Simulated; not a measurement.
`C=COC(C)=O` + H₂ → `C=COC=O` + CH₄ at 500 K and 1 bar (hydrogenolysis of a C–C bond).

Computed with an electronic-structure code on PBE0-D4/def2-TZVP structures; ΔE is electronic, products minus reactants. CCSD(T)/CBS adds triple-zeta CCSD(T) − MP2 to the extrapolated MP2 energy (def2 sets, frozen cores). This one scheme is used for every species. One conformer a species, not always the lowest.

| species | CCSD(T)/CBS energy (Eh) | H − E (kJ/mol) | S (J/(mol·K)) |
| --- | --- | --- | --- |
| `C=COC(C)=O` | -306.14862 | 293.9 | 407.0 |
| H₂ | -1.17544 | 41.0 | 145.5 |
| `C=COC=O` | -266.87183 | 211.1 | 351.2 |
| CH₄ | -40.46206 | 135.6 | 206.8 |

H − E and S are ideal-gas, rigid-rotor, harmonic terms from PBE0-D4/def2-TZVP, for one conformer and one mirror image of each species. For small species the MP2-based limit differs from directly extrapolated CCSD(T) by up to some mEh (0.8 for H₂); such offsets cancel only in part. 1 Eh = 2625.50 kJ/mol, R = 8.31446 J/(mol·K).

Task: By hand: ΔE, ΔH, ΔS and ΔG.

Result: ΔE = (-266.87183) + (-40.46206) − (-306.14862) − (-1.17544) = -0.00983 Eh = -25.8 kJ/mol. Δ(H − E) = 211.1 + 135.6 − 293.9 − 41.0 = 11.8, so ΔH = -14.0 kJ/mol. ΔS = 351.2 + 206.8 − 407.0 − 145.5 = 5.5 J/(mol·K). ΔG = -14.0 − 500 × (5.5)/1000 = -16.8 kJ/mol.

Task: By hand: the equilibrium constant, and the temperature at which ΔG would vanish if ΔH and ΔS stayed fixed.

Result: log₁₀ K = −ΔG/(RT ln 10) = 1.8. ΔH and −TΔS have one sign here, so there is no such temperature.

The number of gas molecules stays the same, so ΔS is small and ΔH decides. A doubt of 5 kJ/mol in ΔE shifts log₁₀ K by 0.5 here. Other conformers and mirror images would add mixing entropy, several J/(mol·K) or more a flexible species. These are equilibria of isolated gas molecules and say nothing of rates. Largest T1 diagnostic: 0.015 (customary marks: 0.02 for closed shells, 0.045 for open ones).

ΔS is within the doubt of such terms, so its sign, and with it that verdict, could turn.

Wall times of runs on species here (2 to 12 atoms): PBE0-D4/def2-TZVP relaxation (4 runs), 0.15 to 68 s each; PBE0-D4/def2-TZVP vibrational analysis (4 runs), 0.15 s to 3.3 min each. They ran on 2 to 4 threads of Arm Neoverse V1 (where recorded). Some hosts were shared, so the times are rough. The program was a development build.
